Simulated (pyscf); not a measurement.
O=Cr(=O)(F)–F + H₂S → O=Cr(=O)(F)–SH + HF, a four-centre exchange (singlet surface; Cr–F, H–S broken, Cr–S, F–H formed). Single points on ωB97X-D3(BJ)/def2-SVP structures (PySCF, gas phase). Energies in kcal/mol from the separated reactants.

Small-basis levels: PySCF, no dispersion term, spherical d functions. 

Problem. In single points B3LYP/LANL2DZ puts the saddle at 13.7 kcal/mol and the reaction energy at +2.2 kcal/mol. Should these be trusted to within a few kcal/mol? Compare with ωB97M-D3(BJ)/def2-TZVP.

Solution. ωB97M-D3(BJ)/def2-TZVP gives ΔE‡ = 15.5 kcal/mol and ΔE = +0.3 kcal/mol. B3LYP/LANL2DZ lies 1.8 kcal/mol under it in the barrier and 1.9 kcal/mol over it in the reaction energy, so on this step it holds to within 3.0 kcal/mol. ωB97M-D3(BJ)/def2-TZVP has limits of its own. One saddle was located; it need not be the lowest between these sides.
